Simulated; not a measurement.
The input, for the program:

```yaml
crystal:
  periodic: [false, false, false]
  atoms:
    - {symbol: C, position_ang: [-0.000013, -0.230756, 0.823313]}
    - {symbol: N, position_ang: [0.000044, -0.079578, -0.372411]}
    - {symbol: Ga, position_ang: [0.000002, -0.100506, -2.152825]}
    - {symbol: H, position_ang: [-0.000033, 0.410841, 1.701924]}
basis:
  gaussian: {orbitals: STO-3G}
total_charge: 1
magnetization: {spin_polarized: false, initial_magnetization: 4}
correlation: {method: fic_mrcisd_q, electrons: all, active_space: {window: {electrons: 6, orbitals: 6}, states: [{multiplicity: 5, weights: [1, 1]}], root: 2}}
```

```sh
$ dft run in.yaml --threads 1 --pin off --events-out ev --progress --plain --max-ram 2393MiB
```

Q: What does the program do with this input?

A: Refused. The input was made wrong on purpose (root beyond the states), so the run isn't a sound calculation of what was asked.
```
Error: the active space averages no state 2, counted from zero
```

Cost: the run behind this (4 atoms in its input) lasted 0.03 s of wall time on one thread of AMD EPYC 7B13. The host was shared with other jobs. The program was a development build.
